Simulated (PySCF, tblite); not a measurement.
# C3H8S: changes of charge, part 2 of 2

tblite 0.8.0 and PySCF 2.14.0. Atoms count from 0. The steps go on from the part before.

### Step 11. Harmonic vibrations (C3H8S+ (doublet), CC(C)[SH+]): PBE0-D3(BJ)/def2-SVP

The job: settings as JSON, then the geometry in Å.

```
{"job": {"xc": "PBE0", "basis": "def2-SVP", "d3": "d3bj", "grid": 2, "kind": "hessian"}, "charge": 1, "multiplicity": 2}
C      0.628218     1.270845    -0.371647
C      0.212668    -0.015719     0.317916
C     -1.140272    -0.587948    -0.112374
S      1.531802    -1.241821     0.144191
H     -0.117461     2.042409    -0.130287
H      0.645792     1.154357    -1.465534
H      1.606827     1.637198    -0.030493
H      0.200726     0.122223     1.425047
H     -1.155884    -0.805613    -1.189848
H     -1.425276    -1.489274     0.449420
H     -1.895126     0.186194     0.092251
H      0.919146    -2.287462     0.770866
```

What it wrote:

```text
coarse grid: 9848 points
cycle   1  E = -516.4166342405  dE =  4.519e-01  |g| = 2.480e-01  |ddm| = 2.302e+00
cycle   2  E = -516.4111054227  dE =  5.529e-03  |g| = 2.675e-01  |ddm| = 7.312e-01
cycle   3  E = -516.4540006264  dE = -4.290e-02  |g| = 4.660e-02  |ddm| = 3.642e-01
cycle   4  E = -516.4550238068  dE = -1.023e-03  |g| = 2.199e-02  |ddm| = 6.610e-02
cycle   5  E = -516.4553168136  dE = -2.930e-04  |g| = 5.439e-03  |ddm| = 2.645e-02
cycle   6  E = -516.4553440629  dE = -2.725e-05  |g| = 1.727e-03  |ddm| = 1.064e-02
cycle   7  E = -516.4553489878  dE = -4.925e-06  |g| = 7.175e-04  |ddm| = 5.052e-03
final grid: 88352 points
cycle   8  E = -516.5089433192  dE = -1.564e-05  |g| = 5.756e-03  |ddm| = 1.677e-02
cycle   9  E = -516.5089262395  dE =  1.708e-05  |g| = 8.024e-03  |ddm| = 1.390e-02
cycle  10  E = -516.5089620443  dE = -3.580e-05  |g| = 5.825e-04  |ddm| = 8.384e-03
cycle  11  E = -516.5089622323  dE = -1.880e-07  |g| = 1.437e-04  |ddm| = 6.487e-04
cycle  12  E = -516.5089622555  dE = -2.323e-08  |g| = 5.538e-05  |ddm| = 2.759e-04
cycle  13  E = -516.5089622617  dE = -6.183e-09  |g| = 1.537e-05  |ddm| = 1.939e-04
cycle  14  E = -516.5089622624  dE = -6.531e-10  |g| = 6.899e-06  |ddm| = 6.872e-05
cycle  15  E = -516.5089622625  dE = -9.015e-11  |g| = 3.329e-06  |ddm| = 2.096e-05
converged SCF energy = -516.5089622625

mode    cm-1
  1     130.5
  2     214.4
  3     243.1
  4     301.6
  5     324.7
  6     381.9
  7     574.8
  8     842.6
  9     870.7
 10     924.1
 11     945.8
 12     988.7
 13    1147.8
 14    1158.0
 15    1186.2
 16    1256.4
 17    1376.1
 18    1407.2
 19    1444.7
 20    1445.6
 21    1464.7
 22    1468.8
 23    2636.4
 24    2938.5
 25    3069.0
 26    3073.7
 27    3175.1
 28    3178.7
 29    3183.3
 30    3186.3
ZPE 266.404  H(298)-E 285.230  G(298)-E 188.435 kJ/mol  S 324.65 J/(mol K)
```

Run time: 5.9 min. Hardware: 1 thread of Intel Xeon Platinum 8488C, shared host; peak memory 1.7 GiB.

Zero-point energy 266.40 kJ/mol (xTB gave 257.40).

### Step 12. Single point (C₃H₈S): wB97X-D3(BJ)/ma-def2-TZVP

Geometry: PBE0-D3(BJ)/def2-SVP, that of another charge or spin state.

The job, as its differences from that of step 11:

```diff
@@ -1,2 +1,2 @@
-{"job": {"xc": "PBE0", "basis": "def2-SVP", "d3": "d3bj", "grid": 2, "kind": "hessian"}, "charge": 1, "multiplicity": 2}
+{"job": {"kind": "sp", "xc": "wB97X", "basis": "ma-def2-TZVP", "d3": "d3bj", "grid": 2}, "charge": 0, "multiplicity": 1}
 C      0.628218     1.270845    -0.371647
```

What it wrote:

```text
coarse grid: 9848 points
cycle   1  E = -517.4511748291  dE =  2.778e-01  |g| = 2.729e-01  |ddm| = 2.290e+00
cycle   2  E = -517.4702795817  dE = -1.910e-02  |g| = 1.777e-01  |ddm| = 8.269e-01
cycle   3  E = -517.4771991972  dE = -6.920e-03  |g| = 3.387e-02  |ddm| = 2.911e-01
cycle   4  E = -517.4775430514  dE = -3.439e-04  |g| = 1.319e-02  |ddm| = 8.380e-02
cycle   5  E = -517.4775982190  dE = -5.517e-05  |g| = 3.984e-03  |ddm| = 2.163e-02
cycle   6  E = -517.4776042790  dE = -6.060e-06  |g| = 9.321e-04  |ddm| = 1.561e-02
final grid: 88352 points
cycle   7  E = -517.4716082969  dE = -3.652e-05  |g| = 3.197e-03  |ddm| = 3.557e-02
cycle   8  E = -517.4716095741  dE = -1.277e-06  |g| = 2.459e-03  |ddm| = 5.284e-03
cycle   9  E = -517.4716109158  dE = -1.342e-06  |g| = 2.563e-04  |ddm| = 1.905e-03
cycle  10  E = -517.4716109411  dE = -2.527e-08  |g| = 1.453e-04  |ddm| = 7.484e-04
cycle  11  E = -517.4716109470  dE = -5.939e-09  |g| = 2.453e-05  |ddm| = 2.265e-04
converged SCF energy = -517.4716109470
```

Run time: 12 s. Hardware: 1 thread of Intel Xeon Platinum 8488C, shared host; peak memory 0.68 GiB.

### Step 13. Single point (C₃H₈S+ (doublet), CC(C)[SH+]): wB97X-D3(BJ)/ma-def2-TZVP

Geometry: PBE0-D3(BJ)/def2-SVP.

The job, as its differences from that of step 12:

```diff
@@ -1,2 +1,2 @@
-{"job": {"kind": "sp", "xc": "wB97X", "basis": "ma-def2-TZVP", "d3": "d3bj", "grid": 2}, "charge": 0, "multiplicity": 1}
+{"job": {"kind": "sp", "xc": "wB97X", "basis": "ma-def2-TZVP", "d3": "d3bj", "grid": 2}, "charge": 1, "multiplicity": 2}
 C      0.628218     1.270845    -0.371647
```

What it wrote:

```text
final grid: 88352 points
cycle   1  E = -517.1267935190  dE = -3.988e-02  |g| = 1.644e-01  |ddm| = 5.844e-01
cycle   2  E = -517.1346646655  dE = -7.871e-03  |g| = 1.017e-01  |ddm| = 3.004e-01
cycle   3  E = -517.1383017759  dE = -3.637e-03  |g| = 7.519e-03  |ddm| = 9.733e-02
cycle   4  E = -517.1383814788  dE = -7.970e-05  |g| = 4.323e-03  |ddm| = 1.317e-02
cycle   5  E = -517.1384153410  dE = -3.386e-05  |g| = 1.879e-03  |ddm| = 9.010e-03
cycle   6  E = -517.1384273090  dE = -1.197e-05  |g| = 9.690e-04  |ddm| = 5.189e-03
cycle   7  E = -517.1384302093  dE = -2.900e-06  |g| = 4.450e-04  |ddm| = 2.725e-03
cycle   8  E = -517.1384308781  dE = -6.688e-07  |g| = 1.308e-04  |ddm| = 1.757e-03
cycle   9  E = -517.1384309195  dE = -4.137e-08  |g| = 4.850e-05  |ddm| = 4.176e-04
cycle  10  E = -517.1384309251  dE = -5.543e-09  |g| = 2.389e-05  |ddm| = 1.230e-04
converged SCF energy = -517.1384309251
```

Run time: 23 s. Hardware: 1 thread of Intel Xeon Platinum 8488C, shared host; peak memory 0.78 GiB.

### Step 14. Single point (C3H8S): wB97X-D3(BJ)/ma-def2-TZVP in water

Geometry: PBE0-D3(BJ)/def2-SVP.

The job: settings as JSON, then the geometry in Å.

```
{"job": {"kind": "sp", "xc": "wB97X", "basis": "ma-def2-TZVP", "d3": "d3bj", "grid": 2, "solvent": "water"}, "charge": 0, "multiplicity": 1}
C      0.619160     1.120687    -0.387039
C      0.136692     0.001393     0.521473
C     -1.200971    -0.574512     0.085694
S      1.405950    -1.304298     0.726394
H     -0.121706     1.936339    -0.425851
H      0.764103     0.752385    -1.415792
H      1.575946     1.533751    -0.038238
H      0.040582     0.391121     1.549394
H     -1.127665    -1.008390    -0.924980
H     -1.536819    -1.366308     0.769806
H     -1.971826     0.213175     0.055228
H      1.416701    -1.697059    -0.567350
```

What it wrote:

```text
final grid: 88352 points
cycle   1  E = -517.4802839835  dE = -6.714e-04  |g| = 1.331e-02  |ddm| = 2.141e-01
cycle   2  E = -517.4803678662  dE = -8.388e-05  |g| = 7.577e-03  |ddm| = 7.141e-02
cycle   3  E = -517.4803856730  dE = -1.781e-05  |g| = 2.800e-03  |ddm| = 2.022e-02
cycle   4  E = -517.4803910266  dE = -5.354e-06  |g| = 7.967e-04  |ddm| = 1.994e-02
cycle   5  E = -517.4803913818  dE = -3.551e-07  |g| = 2.213e-04  |ddm| = 4.078e-03
cycle   6  E = -517.4803914029  dE = -2.109e-08  |g| = 4.176e-05  |ddm| = 7.440e-04
cycle   7  E = -517.4803914043  dE = -1.431e-09  |g| = 1.067e-05  |ddm| = 2.597e-04
converged SCF energy = -517.4803914043
```

It took 13 s on 1 thread of Intel Xeon Platinum 8488C, shared host; peak memory 0.77 GiB.

### Step 15. Single point (C3H8S+ (doublet), CC(C)[SH+]): wB97X-D3(BJ)/ma-def2-TZVP in water

Geometry: PBE0-D3(BJ)/def2-SVP.

The job: settings as JSON, then the geometry in Å.

```
{"job": {"kind": "sp", "xc": "wB97X", "basis": "ma-def2-TZVP", "d3": "d3bj", "grid": 2, "solvent": "water"}, "charge": 1, "multiplicity": 2}
C      0.628218     1.270845    -0.371647
C      0.212668    -0.015719     0.317916
C     -1.140272    -0.587948    -0.112374
S      1.531802    -1.241821     0.144191
H     -0.117461     2.042409    -0.130287
H      0.645792     1.154357    -1.465534
H      1.606827     1.637198    -0.030493
H      0.200726     0.122223     1.425047
H     -1.155884    -0.805613    -1.189848
H     -1.425276    -1.489274     0.449420
H     -1.895126     0.186194     0.092251
H      0.919146    -2.287462     0.770866
```

What it wrote:

```text
final grid: 88352 points
cycle   1  E = -517.2361413377  dE = -1.589e-03  |g| = 1.264e-02  |ddm| = 1.896e-01
cycle   2  E = -517.2362937263  dE = -1.524e-04  |g| = 6.699e-03  |ddm| = 5.409e-02
cycle   3  E = -517.2363239539  dE = -3.023e-05  |g| = 2.554e-03  |ddm| = 1.128e-02
cycle   4  E = -517.2363341729  dE = -1.022e-05  |g| = 1.017e-03  |ddm| = 9.392e-03
cycle   5  E = -517.2363360601  dE = -1.887e-06  |g| = 4.008e-04  |ddm| = 2.568e-03
cycle   6  E = -517.2363367559  dE = -6.958e-07  |g| = 2.349e-04  |ddm| = 1.247e-03
cycle   7  E = -517.2363370240  dE = -2.681e-07  |g| = 9.680e-05  |ddm| = 9.977e-04
cycle   8  E = -517.2363370719  dE = -4.790e-08  |g| = 5.860e-05  |ddm| = 3.859e-04
cycle   9  E = -517.2363370912  dE = -1.928e-08  |g| = 3.390e-05  |ddm| = 2.474e-04
cycle  10  E = -517.2363371004  dE = -9.177e-09  |g| = 1.397e-05  |ddm| = 2.067e-04
converged SCF energy = -517.2363371004
```

Run time: 24 s. Hardware: 1 thread of Intel Xeon Platinum 8488C, shared host; peak memory 0.76 GiB.

### Step 16. Changes of charge: wB97X-D3(BJ)/ma-def2-TZVP

This step combines the energies above: geometries from PBE0-D3(BJ)/def2-SVP, zero-point and thermal terms from PBE0-D3(BJ)/def2-SVP.

The job: settings as JSON, then the geometry in Å.

```
{"job": {"kind": "rx", "dirs": [1], "geom": {"xc": "PBE0", "basis": "def2-SVP", "d3": "d3bj", "grid": 1}, "hess": 1, "level": {"xc": "wB97X", "basis": "ma-def2-TZVP", "d3": "d3bj", "solvents": ["water"]}}, "charge": 0, "multiplicity": 1}
C      0.619160     1.120687    -0.387039
C      0.136692     0.001393     0.521473
C     -1.200971    -0.574512     0.085694
S      1.405950    -1.304298     0.726394
H     -0.121706     1.936339    -0.425851
H      0.764103     0.752385    -1.415792
H      1.575946     1.533751    -0.038238
H      0.040582     0.391121     1.549394
H     -1.127665    -1.008390    -0.924980
H     -1.536819    -1.366308     0.769806
H     -1.971826     0.213175     0.055228
H      1.416701    -1.697059    -0.567350
```

Output (the driver's rows laid out field by field):

```text
ionisation and electron attachment, wB97X-D3(BJ)/ma-def2-TZVP // PBE0-D3(BJ)/def2-SVP

row 1
  change                  oxidation
  charge                  1
  multiplicity            2
  vertical_ev             9.2205
  vertical_s2             0.755
  formula                 C3H8S
  smiles                  CC(C)[SH+]
  kept                    yes
  pieces                  1
  point_group             C1
  adiabatic_electronic_ev 9.1606
  adiabatic_ev            9.1131
  free_energy_ev          9.0815
  s2                      0.755
  bonds_moved             1 3 1.832 1.809; 3 11 1.352 1.364; 1 7 1.104 1.116; 1 2 1.52 1.531
  spin_on                 3 S 0.946
  charge_moved            3 S 0.683; 11 H 0.086
  vertical_back_ev        9.0663
  relaxation_parent_ev    0.0944
  relaxation_ion_ev       0.0599
  reorganisation_ev       0.1543
  solution                solvent water, absolute_potential_v 6.562, solvation_parent_kj -13.95, solvation_ion_kj -257.05
```

Wall time 11 min (1 thread of Intel Xeon Platinum 8488C, shared host); peak memory 0.76 GiB.

Energy taken up on oxidation, or given off on reduction (eV; adiabatic with zero-point energy):

```
                    change     product  vertical  adiabatic  free energy  reorganisation  ⟨S²⟩
oxidation (multiplicity 2)  CC(C)[SH+]      9.22       9.11         9.08            0.15  0.76
```

On oxidation to multiplicity 2 charge changes most on S3 (+0.68 e), H11 (+0.09 e); the spin sits on S3 (0.95); the bond C1–S3 goes from 1.832 to 1.809 Å; the absolute potential is 6.56 V in water.

### Step 17. Summary of results

The summary covers parts 1 to 2.

| quantity | value |
| --- | --- |
| strongest single infrared mode (GFN2-xTB) | 2432 cm⁻¹, 134 km/mol |
| zero-point energy (GFN2-xTB) | 63.3 kcal/mol |
| point group | Cs |
| rotational constants (main isotopes) | 7.89, 4.41, 3.16 GHz |
| ionisation energy (wB97X-D3(BJ)/ma-def2-TZVP) | vertical 9.22 eV, adiabatic 9.11 eV |

All 30 modes are real, so the xTB geometry is a minimum. The strongest single mode, at 2432 cm⁻¹, moves mainly H11. Unscaled tight-binding wavenumbers are off by several per cent, some by more. Its intensities can rank the bands wrongly. Relaxing lowered the energy by 0.037 eV in 3 steps; the close pair that moved most is S3–H11, from 1.332 to 1.352 Å (PBE0/def2-SVP). At wB97X-D3(BJ)/ma-def2-TZVP, relaxation with the zero-point term after oxidation moves the energy taken up from 9.22 eV (vertical) to 9.11 eV (adiabatic, with zero-point energy).
